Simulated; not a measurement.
Born–Oppenheimer molecular dynamics of F2H2Si (5 atoms, charge 0, multiplicity 1). It goes on from the last frame of an earlier run, with new velocities.

Computed with RKS PBE0/6-31G*.

```
ensemble        : NVT, Langevin thermostat
time step       : 0.5 fs
steps asked     : 250
set temperature : 500 K
friction        : 0.05 /fs
seed            : 280293
```

Frames 2.5 fs apart, positions in Å, forces in eV/Å.

Velocities at 90 fs (Å/ps):

```
Si -3.06 0.64 -2.44
H 22.37 15.51 -4.75
F 4.84 -5.36 10.57
F -0.29 -1.16 -3.55
H 4.30 36.60 -54.50
```

```xyz
5
Properties=species:S:1:pos:R:3:forces:R:3 time_fs=90 energy_less_start_eV=0.184 T=718
Si -0.170 -0.078 -0.235 0.65 0.73 -1.68
H -0.684 -0.382 1.031 -0.67 -0.70 1.58
F 1.379 0.204 -0.152 0.97 0.62 0.66
F -0.967 1.190 -0.755 -0.26 0.61 0.04
H -0.107 -0.955 -1.361 -0.69 -1.27 -0.60
5
Properties=species:S:1:pos:R:3:forces:R:3 time_fs=92.5 energy_less_start_eV=0.174 T=672
Si -0.178 -0.077 -0.242 1.41 0.38 -1.78
H -0.636 -0.365 1.083 -0.57 -0.62 0.78
F 1.395 0.196 -0.122 0.12 0.42 0.46
F -0.967 1.197 -0.764 -0.27 0.59 0.19
H -0.107 -0.905 -1.465 -0.69 -0.76 0.35
5
Properties=species:S:1:pos:R:3:forces:R:3 time_fs=95 energy_less_start_eV=0.188 T=614
Si -0.181 -0.074 -0.251 1.44 0.06 -0.44
H -0.620 -0.389 1.179 -0.11 -0.19 -1.04
F 1.413 0.196 -0.092 -0.77 0.21 0.14
F -0.973 1.211 -0.771 -0.05 0.28 0.38
H -0.153 -0.900 -1.523 -0.51 -0.36 0.96
5
Properties=species:S:1:pos:R:3:forces:R:3 time_fs=97.5 energy_less_start_eV=0.230 T=514
Si -0.180 -0.072 -0.264 1.50 0.22 0.38
H -0.579 -0.445 1.209 -0.08 0.07 -1.60
F 1.431 0.194 -0.072 -1.37 0.06 -0.20
F -0.976 1.225 -0.772 0.15 0.10 0.58
H -0.253 -0.874 -1.536 -0.20 -0.45 0.83
5
Properties=species:S:1:pos:R:3:forces:R:3 time_fs=100 energy_less_start_eV=0.189 T=661
Si -0.178 -0.071 -0.274 1.91 0.35 0.47
H -0.512 -0.528 1.152 -0.37 0.18 -1.07
F 1.448 0.191 -0.060 -1.83 -0.02 -0.51
F -0.971 1.235 -0.771 0.23 0.12 0.72
H -0.364 -0.867 -1.508 0.07 -0.63 0.40
5
Properties=species:S:1:pos:R:3:forces:R:3 time_fs=102.5 energy_less_start_eV=0.204 T=503
Si -0.173 -0.065 -0.276 2.10 0.53 -0.56
H -0.475 -0.606 1.040 -0.71 -0.02 0.39
F 1.462 0.192 -0.048 -2.08 -0.04 -0.72
F -0.965 1.241 -0.774 0.33 0.19 0.84
H -0.483 -0.878 -1.460 0.34 -0.67 0.05
5
Properties=species:S:1:pos:R:3:forces:R:3 time_fs=105 energy_less_start_eV=0.277 T=340
Si -0.167 -0.060 -0.279 2.05 0.66 -1.23
H -0.482 -0.655 0.962 -0.84 -0.25 1.44
F 1.467 0.200 -0.036 -2.16 -0.07 -0.83
F -0.957 1.249 -0.770 0.41 0.21 0.83
H -0.566 -0.913 -1.403 0.54 -0.55 -0.20
5
Properties=species:S:1:pos:R:3:forces:R:3 time_fs=107.5 energy_less_start_eV=0.240 T=308
Si -0.157 -0.058 -0.278 1.33 0.26 -0.40
H -0.545 -0.682 0.961 -0.49 0.14 0.93
F 1.465 0.204 -0.026 -2.03 -0.12 -0.83
F -0.946 1.255 -0.764 0.50 0.17 0.73
H -0.614 -0.955 -1.343 0.68 -0.45 -0.42
5
Properties=species:S:1:pos:R:3:forces:R:3 time_fs=110 energy_less_start_eV=0.256 T=400
Si -0.142 -0.052 -0.279 0.02 -0.77 0.92
H -0.632 -0.702 1.017 0.25 0.84 -0.46
F 1.467 0.203 -0.017 -1.82 -0.15 -0.81
F -0.932 1.264 -0.753 0.59 0.18 0.58
H -0.662 -0.990 -1.314 0.96 -0.10 -0.23
5
Properties=species:S:1:pos:R:3:forces:R:3 time_fs=112.5 energy_less_start_eV=0.246 T=597
Si -0.125 -0.054 -0.279 -0.82 -0.89 1.28
H -0.710 -0.684 1.020 0.62 0.93 -0.71
F 1.467 0.196 -0.013 -1.41 -0.14 -0.69
F -0.912 1.268 -0.738 0.62 0.15 0.43
H -0.642 -1.017 -1.290 0.98 -0.04 -0.32
5
Properties=species:S:1:pos:R:3:forces:R:3 time_fs=115 energy_less_start_eV=0.112 T=756
Si -0.106 -0.056 -0.282 -1.21 -0.56 0.66
H -0.761 -0.607 0.953 0.48 0.44 0.03
F 1.464 0.183 -0.007 -0.74 -0.04 -0.48
F -0.891 1.273 -0.719 0.61 0.15 0.17
H -0.550 -1.045 -1.294 0.86 0.00 -0.38
5
Properties=species:S:1:pos:R:3:forces:R:3 time_fs=117.5 energy_less_start_eV=0.028 T=643
Si -0.096 -0.056 -0.288 -1.09 -0.40 -0.22
H -0.809 -0.511 0.903 0.23 -0.10 0.62
F 1.463 0.175 -0.004 -0.38 0.03 -0.27
F -0.874 1.280 -0.702 0.56 0.22 -0.11
H -0.426 -1.062 -1.348 0.68 0.25 -0.02
```

Of the whole run (125 fs, mean temperature of the second half 571 K): The mean temperature of the second half is 14 % above the set value. A run of 0.12 ps of so small a system gives no equilibrium averages.

Run time: 4.9 min on 1 thread of Arm Neoverse V1 (shared host), peak memory 0.095 GiB.
